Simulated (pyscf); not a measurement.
Single points on ωB97X-D3(BJ)/def2-SVP structures (PySCF, gas phase). MP2 and CC: frozen core, UHF for open shells. ΔMP2 is the change of the MP2 total energy from the triple- to the quadruple-zeta basis.

SMILES: C([SiH])C
```xyz
9

C      0.0765     1.0617    -1.1180
C      0.4928     0.2808     0.1313
Si     1.1276     1.3186     1.5958
H     -0.7368     1.7713    -0.8933
H      0.9164     1.6533    -1.5180
H     -0.2759     0.3986    -1.9251
H     -0.3417    -0.3402     0.5155
H      1.2846    -0.4599    -0.1015
H      1.3778     0.1087     2.5014
```

What is the homolytic dissociation enthalpy (298 K, CCSD(T)/def2-TZVPP + ΔMP2(QZVPP)) of the C–C bond of H₃C–CH₂–SiH: [singlet], to CH₃• + [H₂C=SiH]•?

C–C to CH₃• + [H₂C=SiH]•: 3.15 eV. [H₂C=SiH]• is drawn with a C=Si double bond and the spin on silicon, not on the carbon of the cut bond; how far it spreads was not checked. H₃C–CH₂–SiH: [singlet] lies 0.90 eV over its isomer H₂C=CH–SiH₃, and others may lie lower still (electronic energy, ωB97M-D3(BJ)). Other isomers of [H₂C=SiH]• were not searched in full and may lie lower. The CCSD(T) − MP2 part came from the unnamed code, without density fitting, on the same reference. An open-shell T1 diagnostic exceeds 0.045. A UHF reference is spin-contaminated (<S²> up to 1.18), which harms MP2 most.
